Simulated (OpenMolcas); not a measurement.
# BNH2 (SMILES B[N]): a chain of runs

Wanted: the energy (UHF/STO-3G), then the energy (CASSCF(4,4)/STO-3G), then a single-point energy (CASPT2(4,4)/STO-3G), then the energy (NEVPT2(4,4)/STO-3G), then the energy (MRCI(4,4)/STO-3G) of BNH2. 

Program for the calculation: OpenMolcas 26.06.

### 1 The molecule

The species is BNH2 (4 atoms), meant as a triplet with charge 0. SMILES: `B[N]`. The B1–H4 distance was set to 2.368 Å, away from the relaxed value. At this shape the atoms don't form one bonded unit as the SMILES string has it.

Bond lengths: B1–N2 1.312 Å, B1–H3 1.184 Å. Angles: N2–B1–H3 118.7°.

### 2 The energy at UHF/STO-3G (run 1)

The input, input.xyz:

```xyz
4

B     -0.122392    -0.645914     0.960501
N      0.955138    -0.844154     1.682111
H     -1.143562    -1.126484     1.319031
H      0.050890     0.659060    -1.008340
```

The input, step1.input:

```
&GATEWAY
 BasLib=$CurrDir
 Coord=input.xyz
 Basis=STO-3G
 Group=NoSym

&SEWARD

&SCF
 UHF
 Spin=3
 Scramble=0.25
 PrOrbitals=1 1
```

The basis set STO-3G is read from a file made from the Basis Set Exchange's data (not shown).

The run is started by

```sh
export MOLCAS_MEM=1860
pymolcas step1.input > step1.log
```

The log of the run:

```text
--- Start Module: gateway ---
[...]
--- Stop Module: gateway /rc=_RC_ALL_IS_WELL_ ---
--- Start Module: seward ---
[...]
      Basis functions           12
--- Stop Module: seward /rc=_RC_ALL_IS_WELL_ ---
--- Start Module: scf ---
[...]
       Convergence after  67 Iterations
[...]
::    Total SCF energy                                -79.0409453248
[...]
      Total spin, S                                     1.1815876694
[...]
      Total electronic charge=   14.000000
      Total            charge=   -0.000000
[...]
      Dipole Moment (debye):
      Origin of the operator (angstrom)=    0.4043   -0.7179    1.2743
                   X= -1.0225E+00               Y=  1.7147E-01               Z= -6.5874E-01           Total=  1.2283E+00
      Quadrupole Moment (debye*angstrom):
[...]
--- Stop Module: scf /rc=_RC_ALL_IS_WELL_ ---
[...]
```

Wall time 2.8 s (1 thread of Arm Neoverse V2, shared host); peak memory 0.37 GiB.

### 3 A single-point energy at CASSCF(4,4)/STO-3G (run 2)

input.xyz is that of step 2.

The input, step2.input:

```
&gateway
 baslib=$CurrDir
 coord=input.xyz
 basis=STO-3G
 group=NoSym

&seward

&rasscf
 fileorb=$CurrDir/step1.UnaOrb
 spin=3
 nactel=4 0 0
 inactive=5
 ras2=4
 orblisting=Nothing
 orbappear=Compact
```

The basis set STO-3G is read from a file made from the Basis Set Exchange's data (not shown).

The run is started by

```sh
export MOLCAS_MEM=1860
pymolcas step2.input > step2.log
```

The log of the run:

```text
--- Start Module: gateway ---
[...]
--- Stop Module: gateway /rc=_RC_ALL_IS_WELL_ ---
--- Start Module: seward ---
[...]
      Basis functions           12
--- Stop Module: seward /rc=_RC_ALL_IS_WELL_ ---
--- Start Module: rasscf ---
[...]
      Number of active orbitals                  4
[...]
      Spin quantum number                      1.0
[...]
      Active orbitals                            4
[...]
      Number of CSFs                            15
[...]
      Number of root(s) required                 1
[...]
      Convergence after 13 iterations
[...]
      printout of CI-coefficients larger than  0.05 for root  1
      energy=     -79.064499
      conf/sym  1111     Coeff  Weight
             1  2uu0  -0.92678 0.85892
             6  uduu  -0.12779 0.01633
             9  uudu   0.15355 0.02358
            10  uuud   0.13236 0.01752
            11  uu02   0.05778 0.00334
            14  0u2u   0.06275 0.00394
[...]
      Natural orbitals and occupation numbers for root  1
      sym 1:   1.780889   1.000000   1.000602   0.218510
      ************************************************************************************************************************
      *                                                    Final results                                                     *
[...]
::    RASSCF root number  1 Total energy:    -79.06449903
[...]
      Total electronic charge=   14.000000
      Total            charge=   -0.000000
[...]
      Dipole Moment (debye):
      Origin of the operator (angstrom)=    0.4043   -0.7179    1.2743
                   X= -1.0987E+00               Y=  1.5634E-01               Z= -6.6430E-01           Total=  1.2934E+00
      Quadrupole Moment (debye*angstrom):
[...]
--- Stop Module: rasscf /rc=_RC_ALL_IS_WELL_ ---
[...]
```

Run time: 1.9 s. Hardware: 1 thread of Arm Neoverse V2, shared host; peak memory 0.37 GiB.

### 4 The energy at CASPT2(4,4)/STO-3G (run 3)

input.xyz is that of step 3.

The input, step3.input:

```
* BH2N CASPT2
>>> EXPORT MOLCAS_PRINT=2
&GATEWAY
BASLIB=$CurrDir
COORD=input.xyz
BASIS=STO-3G
GROUP=NoSym
&SEWARD
&RASSCF
FILEORB=$CurrDir/step2.RasOrb
SPIN=3
NACTEL=4 0 0
INACTIVE=5
RAS2=4
ORBLISTING=Nothing
ORBAPPEAR=Compact
&CASPT2
IMAGINARY=0.1
FROZEN=2
```

The basis set STO-3G is read from a file made from the Basis Set Exchange's data (not shown).

The run is started by

```sh
export MOLCAS_MEM=1860
pymolcas step3.input > step3.log
```

The log of the run:

```text
--- Start Module: gateway ---
[...]
--- Stop Module: gateway /rc=_RC_ALL_IS_WELL_ ---
[...]
      Basis functions           12
[...]
--- Start Module: rasscf ---
[...]
      Number of active orbitals                  4
[...]
      Spin quantum number                      1.0
[...]
      Active orbitals                            4
[...]
      Number of CSFs                            15
[...]
      Number of root(s) required                 1
[...]
      Convergence after  4 iterations
[...]
      printout of CI-coefficients larger than  0.05 for root  1
      energy=     -79.064499
      conf/sym  1111     Coeff  Weight
             1  2uu0  -0.92678 0.85892
             6  uduu  -0.12779 0.01633
             9  uudu   0.15355 0.02358
            10  uuud   0.13236 0.01752
            11  uu02   0.05778 0.00334
            14  0u2u   0.06275 0.00394
[...]
      Natural orbitals and occupation numbers for root  1
      sym 1:   1.780888   1.000000   1.000602   0.218510
      ************************************************************************************************************************
      *                                                    Final results                                                     *
[...]
::    RASSCF root number  1 Total energy:    -79.06449903
[...]
      Total electronic charge=   14.000000
      Total            charge=   -0.000000
[...]
      Dipole Moment (debye):
      Origin of the operator (angstrom)=    0.4043   -0.7179    1.2743
                   X= -1.0987E+00               Y=  1.5633E-01               Z= -6.6428E-01           Total=  1.2934E+00
      Quadrupole Moment (debye*angstrom):
[...]
      E2 (Variational):          -0.0519490866
      Total energy:             -79.1164481165
[...]
      Reference weight:           0.97314
[...]
::    CASPT2 Root  1     Total energy:    -79.11644812
[...]
```

Run time: 2 s. Hardware: 1 thread of Arm Neoverse V2, shared host; peak memory 0.37 GiB.

### 5 A single-point energy at NEVPT2(4,4)/STO-3G (run 4)

input.xyz is that of step 4.

The input, step4.input:

```
&GATEWAY
BasLib = $CurrDir
Coord = input.xyz
Basis = STO-3G
Group = NoSym
&SEWARD
&RASSCF
FileOrb = $CurrDir/step2.RasOrb
Spin = 3
Nactel = 4 0 0
Inactive = 5
Ras2 = 4
OrbListing = Nothing
OrbAppear = Compact
&CASPT2
SC-NEVPT2
Frozen = 2
```

The basis set STO-3G is read from a file made from the Basis Set Exchange's data (not shown).

The run is started by

```sh
export MOLCAS_MEM=1860
pymolcas step4.input > step4.log
```

The log of the run:

```text
--- Start Module: gateway ---
[...]
--- Stop Module: gateway /rc=_RC_ALL_IS_WELL_ ---
[...]
      Basis functions           12
[...]
      Number of active orbitals                  4
[...]
      Spin quantum number                      1.0
[...]
      Active orbitals                            4
[...]
      Number of CSFs                            15
[...]
      Number of root(s) required                 1
[...]
      Convergence after  4 iterations
[...]
      printout of CI-coefficients larger than  0.05 for root  1
      energy=     -79.064499
      conf/sym  1111     Coeff  Weight
             1  2uu0  -0.92678 0.85892
             6  uduu  -0.12779 0.01633
             9  uudu   0.15355 0.02358
            10  uuud   0.13236 0.01752
            11  uu02   0.05778 0.00334
            14  0u2u   0.06275 0.00394
[...]
      Natural orbitals and occupation numbers for root  1
      sym 1:   1.780888   1.000000   1.000602   0.218510
      ************************************************************************************************************************
      *                                                    Final results                                                     *
[...]
::    RASSCF root number  1 Total energy:    -79.06449903
[...]
      Total electronic charge=   14.000000
      Total            charge=   -0.000000
[...]
      Dipole Moment (debye):
      Origin of the operator (angstrom)=    0.4043   -0.7179    1.2743
                   X= -1.0987E+00               Y=  1.5633E-01               Z= -6.6428E-01           Total=  1.2934E+00
      Quadrupole Moment (debye*angstrom):
[...]
      E2 (Variational):          -0.0496812973
[...]
      E2 (Variational):          -0.0492115860
      Total energy:             -79.1137106158
[...]
      Reference weight:           0.97678
[...]
::    SC-NEVPT2 Root  1     Total energy:    -79.11371062
[...]
```

It took 2.1 s on 1 thread of Arm Neoverse V2, shared host; peak memory 0.37 GiB.

### 6 The energy at MRCI(4,4)/STO-3G (run 5)

input.xyz is that of step 5.

The input, step5.inp:

```
&gateway
 baslib=$CurrDir
 coord=input.xyz
 basis=STO-3G
 group=NoSym

&seward

&rasscf
 fileorb=$CurrDir/step2.RasOrb
 spin=3
 nactel=4 0 0
 inactive=5
 ras2=4
 orblisting=Nothing
 orbappear=Compact

&motra
 lumorb
 frozen=2

&guga
 electrons=10
 spin=3
 inactive=3
 active=4
 ciall=1

&mrci
 sdci
```

The basis set STO-3G is read from a file made from the Basis Set Exchange's data (not shown).

The run is started by

```sh
export MOLCAS_MEM=1860
pymolcas step5.inp > step5.log
```

The log of the run:

```text
--- Start Module: gateway ---
[...]
      Basis functions           12
[...]
      Number of active orbitals                  4
[...]
      Spin quantum number                      1.0
[...]
      Active orbitals                            4
[...]
      Number of CSFs                            15
[...]
      Number of root(s) required                 1
[...]
      Convergence after  4 iterations
[...]
      printout of CI-coefficients larger than  0.05 for root  1
      energy=     -79.064499
      conf/sym  1111     Coeff  Weight
             1  2uu0  -0.92678 0.85892
             6  uduu  -0.12779 0.01633
             9  uudu   0.15355 0.02358
            10  uuud   0.13236 0.01752
            11  uu02   0.05778 0.00334
            14  0u2u   0.06275 0.00394
[...]
      Natural orbitals and occupation numbers for root  1
      sym 1:   1.780888   1.000000   1.000602   0.218510
      ************************************************************************************************************************
      *                                                    Final results                                                     *
[...]
::    RASSCF root number  1 Total energy:    -79.06449903
[...]
      Dipole Moment (debye):
      Origin of the operator (angstrom)=    0.4043   -0.7179    1.2743
                   X= -1.0987E+00               Y=  1.5633E-01               Z= -6.6428E-01           Total=  1.2934E+00
      Quadrupole Moment (debye*angstrom):
[...]
--- Start Module: guga ---
[...]
       (But an ACPF correction will be computed)
       USE THE DEFAULT ACPF G-VALUE GFAC=  0.20000000000000001
[...]
                      CI ENERGY:   -79.13462288
[...]
                ACPF CORRECTION:    -0.00362146
[...]
     ACPF CORRECTION:     -0.00362146
[...]
  CI State   1     Total energy:    -79.13462288     QDav:     -0.00458604     QACPF:     -0.00362146
[...]
```

Run time: 2.3 s. Hardware: 1 thread of Arm Neoverse V2, shared host; peak memory 0.37 GiB.

### 7 What came out

| quantity | value |
| --- | --- |
| run 1, UHF/STO-3G: total energy | -79.04095 Eh |
| run 1, UHF/STO-3G: dipole moment | 1.23 D |
| run 1, UHF/STO-3G: HOMO energy (highest over α and β) | -9.31 eV |
| run 1, UHF/STO-3G: LUMO energy (lowest over α and β) | 3.22 eV |
| run 1, UHF/STO-3G: ⟨S²⟩ | 2.578 |
| run 2, CASSCF(4,4)/STO-3G: total energy | -79.06450 Eh |
| run 2, CASSCF(4,4)/STO-3G: dipole moment (CASSCF density) | 1.29 D |
| run 3, CASPT2(4,4)/STO-3G: total energy | -79.11645 Eh |
| run 3, CASPT2(4,4)/STO-3G: dipole moment (CASSCF density) | 1.29 D |
| run 4, NEVPT2(4,4)/STO-3G: total energy | -79.11371 Eh |
| run 4, NEVPT2(4,4)/STO-3G: dipole moment (CASSCF density) | 1.29 D |
| run 5, MRCI(4,4)/STO-3G: total energy | -79.13462 Eh |
| run 5, MRCI(4,4)/STO-3G: dipole moment (CASSCF density) | 1.29 D |

What this shows: ⟨S²⟩ (run 1, UHF/STO-3G) is 2.58 where a pure triplet has 2.00: the reference is spin-contaminated. Mulliken charges (run 1, UHF/STO-3G) run from -0.20 on N2 to +0.25 on B1. Mulliken charges (run 2, CASSCF(4,4)/STO-3G) run from -0.20 on N2 to +0.24 on B1. Mulliken charges (run 3, CASPT2(4,4)/STO-3G) of the CASSCF density run from -0.20 on N2 to +0.24 on B1.
